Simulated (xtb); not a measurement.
# GFN0-xTB run of C3H2F+ (SMILES Fc1c[cH+]1)

What is the vertical singlet–triplet gap of C3H2F+ at GFN0-xTB? 

The calculation is run with xtb 6.7.1.

1 further run of the same task is left out (set aside as unsound or not needed).

## 1. Starting point

C3H2F+ has 6 atoms, charge +1, and is taken as a singlet. SMILES: `Fc1c[cH+]1`. The shape is that of a GFN2-xTB optimisation.

Bond lengths: F1–C2 1.251 Å, C2–C3 1.384 Å, C2–C4 1.384 Å, C3–C4 1.382 Å, C3–H5 1.077 Å, C4–H6 1.077 Å. Angles: F1–C2–C3 150.1°, F1–C2–C4 150.0°, C3–C2–C4 59.9°, C2–C3–C4 60.1°, C2–C4–C3 60.1°, C2–C3–H5 150.5°, C4–C3–H5 149.5°, C2–C4–H6 150.6°, C3–C4–H6 149.4°.

## 2. Energy and forces at GFN0-xTB

Input file coord:

```
$coord
     -0.881916285102     -3.463886883700      1.365818453835  f
     -0.336427941967     -1.323809842084      0.521980150144  c
      1.247540495694      0.231888292753     -0.861639523784  c
     -0.876984099916      1.225071652072      0.288050953177  c
      2.910386101797      0.501041984683     -2.002731746878  h
     -2.062579373245      2.829713693537      0.688540610769  h
$end
```

Launch:

```bash
$ xtb coord --grad --gfn 0 --chrg 1 > out.txt
```

Log:

```text
* xtb version 6.7.1
[...]
          :  # basis functions                  20          :
[...]
          :  # electrons                        20          :
[...]
 Zeroth order Hamiltonian       ...        0 min,  0.000 sec ( 12.811%)
[...]
         ::                     SUMMARY                     ::
         :::::::::::::::::::::::::::::::::::::::::::::::::::::
         :: total energy              -9.425227419295 Eh    ::
         :: gradient norm              0.053469805600 Eh/a0 ::
         :: HOMO-LUMO gap              3.959593279920 eV    ::
         ::.................................................::
         :: H0 energy                -10.997672568920 Eh    ::
         :: repulsion energy           0.173037673339 Eh    ::
         :: electrostat energy         1.410823894289 Eh    ::
         :: -> Gsolv                   0.000000000000 Eh    ::
         ::    -> Gsasa                0.000000000000 Eh    ::
         ::    -> Gshift               0.000000000000 Eh    ::
         :: dispersion energy         -0.000786723782 Eh    ::
         :: short-range corr.         -0.010629694221 Eh    ::
         :: add. restraining           0.000000000000 Eh    ::
         :: total charge               1.000000000000 e     ::
         :::::::::::::::::::::::::::::::::::::::::::::::::::::
[...]
        10        2.0000           -0.4205714             -11.4443 (HOMO)
        11                         -0.2750590              -7.4847 (LUMO)
[...]
     #   Z          covCN         q      C6AA      α(0)
     1   9 f        0.785    -0.141    10.689     3.766
     2   6 c        2.746     0.581    18.649     7.048
     3   6 c        2.887    -0.051    30.850     9.077
     4   6 c        2.887    -0.051    30.844     9.076
     5   1 h        0.926     0.331     0.624     1.236
     6   1 h        0.926     0.331     0.624     1.236
[...]
     #   Z sym  total        # sym  WBO       # sym  WBO       # sym  WBO
 ---------------------------------------------------------------------------
     1   9 f    1.420 --     2 c    1.211     3 c    0.103     4 c    0.103
     2   6 c    3.815 --     3 c    1.293     4 c    1.293     1 f    1.211
     3   6 c    3.876 --     4 c    1.502     2 c    1.293     5 h    0.966
                             1 f    0.103
     4   6 c    3.876 --     3 c    1.502     2 c    1.293     6 h    0.966
                             1 f    0.103
     5   1 h    0.990 --     3 c    0.966
     6   1 h    0.990 --     4 c    0.966
 ---------------------------------------------------------------------------
[...]
          | TOTAL ENERGY               -9.425227419295 Eh   |
          | GRADIENT NORM               0.053469805600 Eh/α |
          | HOMO-LUMO GAP               3.959593279920 eV   |
           -------------------------------------------------
[...]
```

Standard error:

```text
normal termination of xtb
```

It took 0.021 s on 1 thread of Intel Xeon 6975P-C (Granite Rapids), shared host.

## 3. The triplet at the same level

Input file geom.xyz:

```xyz
6
start
F     -0.466690    -1.833010     0.722760
C     -0.178030    -0.700530     0.276220
C      0.660170     0.122710    -0.455960
C     -0.464080     0.648280     0.152430
H      1.540110     0.265140    -1.059800
H     -1.091470     1.497420     0.364360
```

Launch:

```bash
$ xtb --gfn 0 -c 1 -u 2 --grad -- geom.xyz | tee xtb.out
```

Log, shortened:

```text
* xtb version 6.7.1
[...]
          :  # basis functions                  20          :
[...]
          :  # electrons                        20          :
[...]
 Zeroth order Hamiltonian       ...        0 min,  0.000 sec ( 13.639%)
[...]
         ::                     SUMMARY                     ::
         :::::::::::::::::::::::::::::::::::::::::::::::::::::
         :: total energy              -9.279715072177 Eh    ::
         :: gradient norm              0.140844446697 Eh/a0 ::
         :: HOMO-LUMO gap              0.758673396407 eV    ::
         ::.................................................::
         :: H0 energy                -10.852160221807 Eh    ::
         :: repulsion energy           0.173037673343 Eh    ::
         :: electrostat energy         1.410823894290 Eh    ::
         :: -> Gsolv                   0.000000000000 Eh    ::
         ::    -> Gsasa                0.000000000000 Eh    ::
         ::    -> Gshift               0.000000000000 Eh    ::
         :: dispersion energy         -0.000786723782 Eh    ::
         :: short-range corr.         -0.010629694221 Eh    ::
         :: add. restraining           0.000000000000 Eh    ::
         :: total charge               1.000000000000 e     ::
         :::::::::::::::::::::::::::::::::::::::::::::::::::::
[...]
        11        1.0000           -0.2750590              -7.4847 (HOMO)
        12        0.0000           -0.2471783              -6.7261 (LUMO)
[...]
     #   Z sym  total        # sym  WBO       # sym  WBO       # sym  WBO
 ---------------------------------------------------------------------------
     1   9 F    1.780 --     2 C    1.434     3 C    0.157     4 C    0.157
     2   6 C    3.817 --     1 F    1.434     3 C    1.188     4 C    1.188
     3   6 C    3.630 --     4 C    1.318     2 C    1.188     5 H    0.960
                             1 F    0.157
     4   6 C    3.629 --     3 C    1.318     2 C    1.188     6 H    0.960
                             1 F    0.157
     5   1 H    0.988 --     3 C    0.960
     6   1 H    0.988 --     4 C    0.960
 ---------------------------------------------------------------------------
[...]
          | TOTAL ENERGY               -9.279715072177 Eh   |
          | GRADIENT NORM               0.140844446697 Eh/α |
          | HOMO-LUMO GAP               0.758673396407 eV   |
           -------------------------------------------------
[...]
```

Standard error:

```text
normal termination of xtb
```

It took 0.025 s on 1 thread of Intel Xeon 6975P-C (Granite Rapids), shared host.

## 4. Outcome

Level: GFN0-xTB.

| quantity | value |
| --- | --- |
| singlet: total energy | -9.42523 Eh |
| singlet: HOMO energy | -11.44 eV |
| singlet: LUMO energy | -7.48 eV |
| singlet: HOMO–LUMO gap | 3.96 eV |
| singlet: dispersion energy | -2.07 kJ/mol |
| singlet: largest force on an atom | 1.850 eV/Å |
| singlet: mean polarisability (D4 model) | 31.4 bohr³ |
| triplet: total energy | -9.27972 Eh |
| triplet: HOMO energy (partly filled) | -7.48 eV |
| triplet: LUMO energy | -6.73 eV |
| triplet: dispersion energy | -2.07 kJ/mol |
| triplet: largest force on an atom | 4.914 eV/Å |
| triplet: mean polarisability (D4 model) | 31.4 bohr³ |
| vertical energy of the triplet above the singlet | 3.960 eV |

The method runs without spin polarisation, so open shells lack the exchange term that lowers high spin: such gaps come out too high and can have the wrong sign. The largest force (singlet) is 1.85 eV/Å: the shape isn't a stationary point for this species at this level. At this shape the triplet lies 3.96 eV (91 kcal/mol) above the singlet.
